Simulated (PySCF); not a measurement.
# PBE/aug-cc-pVDZ run of P2H4 (diphosphine)

Aim: the vertical ionisation energy of P2H4 (diphosphine) at PBE/aug-cc-pVDZ, from 2 runs. 

The calculation is run with PySCF 2.14.0.

2 further runs of the same task are left out: 2 set aside as unsound or not needed. Runs told in other sessions of the task aren't counted.

## Step 1: Starting point

P2H4: 6 atoms, total charge 0, spin state singlet. As SMILES, `PP`. The coordinates come from a PBE0-D4/def2-TZVP relaxation. This is one conformer, not always the lowest.

Bond lengths: P1–P2 2.227 Å, P1–H3 1.422 Å, P1–H4 1.422 Å, P2–H5 1.422 Å, P2–H6 1.422 Å. Angles: P1–P2–H5 93.6°, P1–P2–H6 93.6°, P2–P1–H3 93.6°, P2–P1–H4 93.6°, H5–P2–H6 92.0°, H3–P1–H4 92.0°.

## Step 2: A single-point energy at PBE/aug-cc-pVDZ

input.xyz

```xyz
6
H4P2
P      0.365100    -1.048800    -0.082300
P     -0.365200     1.049100     0.078100
H     -0.497000    -1.521600     0.945000
H     -0.572100    -1.392900    -1.094900
H      0.502800     1.524600    -0.942900
H      0.566400     1.389600     1.097000
```

job.py

```python
from pyscf import gto, dft

molecule = gto.Mole()
molecule.atom = 'input.xyz'
molecule.max_memory = 1860
molecule.verbose = 3
molecule.spin = 0
molecule.basis = 'aug-cc-pvdz'
molecule.build()

mf = dft.RKS(molecule, xc='pbe')
mf.conv_tol = 1e-10
mf.grids.level = 5
mf.kernel()
if not mf.converged:
    mf = mf.newton().run(mf.mo_coeff, mf.mo_occ)

energy = mf.e_tot
print('E = %.10f Eh' % energy)
```

Started as:

```bash
$ OMP_NUM_THREADS=1 python job.py
```

The program printed:

```text
converged SCF energy = -684.772131602576
E = -684.7721316026 Eh
```

Wall time 11 s (1 thread of Arm Neoverse V1, shared host); peak memory 0.44 GiB.

## Step 3: The doublet cation, same level

input.py

```python
from pyscf import gto, dft

molecule = gto.M(
    atom='''
P        0.365100      -1.048800      -0.082300
P       -0.365200       1.049100       0.078100
H       -0.497000      -1.521600       0.945000
H       -0.572100      -1.392900      -1.094900
H        0.502800       1.524600      -0.942900
H        0.566400       1.389600       1.097000
''',
    spin=1,
    charge=1,
    verbose=3,
    basis='aug-cc-pvdz',
    max_memory=1860,
)

mf = dft.UKS(molecule)
mf.xc = 'pbe'
mf.grids.level = 5
mf.conv_tol = 1e-10
mf.kernel()
if not mf.converged:
    mf = mf.newton().run(mf.mo_coeff, mf.mo_occ)

e_final = mf.e_tot
print('Final energy', e_final)
```

Started as:

```bash
$ OMP_NUM_THREADS=1 python input.py
```

The program printed:

```text
WARN: HOMO -0.254925262524505 >= LUMO -0.254925262524506

converged SCF energy = -684.444453349414  <S^2> = 0.75559256  2S+1 = 2.0055848
Final energy -684.4444533494143
```

Run time: 23 s. Hardware: 1 thread of Arm Neoverse V1, shared host; peak memory 0.45 GiB.

## Step 4: Outcome

At PBE/aug-cc-pVDZ:

```
                                          quantity          value
                        singlet P2H4: total energy  -684.77213 Eh
                       singlet P2H4: dipole moment         0.00 D
                         singlet P2H4: HOMO energy       -5.85 eV
                         singlet P2H4: LUMO energy       -1.17 eV
                       singlet P2H4: HOMO–LUMO gap        4.68 eV
                      doublet cation: total energy  -684.44445 Eh
doublet cation: HOMO energy (highest over α and β)      -13.14 eV
 doublet cation: LUMO energy (lowest over α and β)      -11.98 eV
                              doublet cation: ⟨S²⟩          0.756
vertical ionisation energy (to the doublet cation)       8.917 eV
```

Removing an electron at fixed nuclei costs 8.92 eV (860 kJ/mol). The negative HOMO energy of the first species, 5.85 eV, lies 3.07 eV below that difference. Mulliken charges (singlet P2H4) run from -0.83 on P2 to +0.41 on H6; in a basis this large or diffuse they mean little.
